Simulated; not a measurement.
The input, for the program:

```yaml
crystal:
  periodic: [false, false, false]
  atoms:
    - {symbol: N, position_ang: [0.000000, 0.300000, 1.578460]}
    - {symbol: Mg, position_ang: [0.000000, 0.000000, 1.578460]}
    - {symbol: H, position_ang: [0.000000, 0.000000, -1.303115]}
basis:
  gaussian: {orbitals: "6-31++G**"}
magnetization: {spin_polarized: false}
hamiltonian: {xc: hf}
accuracy: high
output: {orbitals: {seedname: orbitals}}
```

```sh
$ dft run in.yaml --threads 1 --pin off --events-out ev --progress --plain --max-ram 2393MiB
```

Question: One thing in this input was set wrong on purpose, beside settings that are merely unusual. What is the gravest fault, and what does the program do?

Answer: Atoms on top of each other. How the run ends: converged.
```
739 factors; integrals over basis functions are off by at most 3.3e-9 eV
mean field evaluation 1: about -5913.2884 eV, gradient 4.8e1 eV
mean field evaluation 2: about -5913.3875 eV, gradient 4.8e1 eV
mean field evaluation 4: about -5917.6379 eV, gradient 9.3e0 eV
mean field evaluation 8: about -5917.9127 eV, gradient 1.6e-1 eV
mean field evaluation 16: about -5917.9130 eV, gradient 2.7e-8 eV
mean field -5917.91302201 eV, -217.4792922533 hartree, gradient 2.7e-8 eV, S^2 0.000000; 0 other end points of the search recorded, 0 dependent functions left out
reference -5917.91302201 eV, -217.4792922533 hartree; 10, 10 occupied and 38, 38 virtual orbitals, 739 factors
Total energy: -5917.91302201 eV, -217.4792922533 hartree
```

Run time: the run behind this (3 atoms in its input) needed 0.45 s of wall time on one thread of Arm Neoverse V1. The host was shared, so the time is rough. The program was a development build.
